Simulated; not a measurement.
Input:

```yaml
crystal:
  periodic: [false, false, false]
  atoms:
    - { symbol: O, position_ang: [1.5829, 0.3163, 0.9776] }
    - { symbol: C, position_ang: [1.2545, -0.4903, 0.1338] }
    - { symbol: O, position_ang: [0.0321, -0.6722, -0.4768] }
    - { symbol: C, position_ang: [-0.8086, 0.3209, -0.092] }
    - { symbol: F, position_ang: [-0.6318, 1.4127, -0.847] }
    - { symbol: Cl, position_ang: [-2.5023, -0.2771, -0.4942] }
    - { symbol: H, position_ang: [0.25838, -1.48358, -0.99695] }
    - { symbol: H, position_ang: [-0.8297, 0.5752, 0.972] }
basis:
  gaussian: { orbitals: "6-31G" }
hamiltonian:
  xc: pbe
  dispersion: d4
relax:
  f_tol: 0.02
  max_steps: 50
```

Launched with:

```bash
$ dft run input.yaml --threads 1 --pin off --max-ram 2048MiB --backend cpu --events-out ev --progress --plain --runs-dir out
```

Hardware: 1 thread of Arm Neoverse V1, on a shared host.

Q: Roughly how long does this run take, and how much memory?

A: 2 min, with a peak of 0.16 GiB, for 41 ionic steps.
